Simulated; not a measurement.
The first iterations of a band of CH5B + H2 (9 atoms, charge 0, multiplicity 1).

The calculation used RKS B3LYP-D4/def2-SVP.

| Item | Value |
| --- | --- |
| movable images | 5 |
| climbing image | yes |
| spring | 5.0 eV/Å² |
| optimiser | quadratic models (default) |
| start path | through a guess of the saddle point |
| force threshold | 0.05 eV/Å |
| iteration limit | 60 |
| end points | relaxed |

Image 0:

```xyz
9
Properties=species:S:1:pos:R:3
B -0.166 -0.547 0.578
C -0.588 0.902 0.191
H -0.801 -1.503 0.196
H 0.739 -0.744 1.356
H 1.463 -0.620 -1.543
H 1.594 -1.311 -1.249
H -1.132 0.994 -0.762
H -1.320 1.173 0.985
H 0.212 1.656 0.249
```

Image 6:

```xyz
9
Properties=species:S:1:pos:R:3
B 0.493 -1.509 0.330
C -0.404 1.222 -0.262
H -0.646 -1.880 0.212
H 0.897 -1.122 1.396
H 0.276 0.445 -0.652
H 1.253 -1.601 -0.601
H -1.156 1.441 -1.032
H -0.904 0.883 0.655
H 0.190 2.121 -0.045
```

| iteration | highest image above the first end (eV) | largest band force component (eV/Å) |
| --- | --- | --- |
| 1 | 1.060 | 3.318 |
| 2 | 0.750 | 1.208 |

Does the band converge within its limit, and where does its top end?

The run converged. It ended after 8 iterations with the highest image 0.632 eV above the first end. A vibrational analysis at the climbing image gives one clearly imaginary mode, 1091i cm⁻¹: a first-order saddle point. The orbitals stay closed-shell, which can raise the energy where a bond breaks towards radicals; this wasn't checked here.

The run took 50 s on 1 CPU thread of a shared host.
